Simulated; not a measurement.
Input:
A basis named .json is the Basis Set Exchange file of that set.

Input:
```yaml
crystal:
  periodic: [false, false, false]
  atoms:
    - {symbol: O, position_ang: [0.00640950, 0.00082813, 1.39432741]}
    - {symbol: C, position_ang: [0.00085310, 0.00011022, 0.18558322]}
    - {symbol: C, position_ang: [-0.00523531, 1.28535289, -0.61238490]}
    - {symbol: C, position_ang: [-0.00038784, -1.28607943, -0.61087992]}
    - {symbol: H, position_ang: [0.00270891, 2.14131370, 0.05812234]}
    - {symbol: H, position_ang: [-0.00216275, -2.14124313, 0.06068828]}
    - {symbol: H, position_ang: [-0.88988472, 1.32626971, -1.25304413]}
    - {symbol: H, position_ang: [0.86529604, 1.32407970, -1.27214134]}
    - {symbol: H, position_ang: [0.87833452, -1.32776204, -1.25959603]}
    - {symbol: H, position_ang: [-0.87694764, -1.32558514, -1.26255881]}
basis:
  gaussian:
    orbitals: aug-cc-pVTZ
    fitting: {mean_field: def2-universal-jkfit, correlation: aug-cc-pVTZ-RIFIT.json}
magnetization: {spin_polarized: false}
correlation: {method: mp2, electrons: outside_noble_gas}
```

What final total energy does it print?

-192.78969 Eh (RI-MP2/aug-cc-pVTZ). The basis has 322 functions.
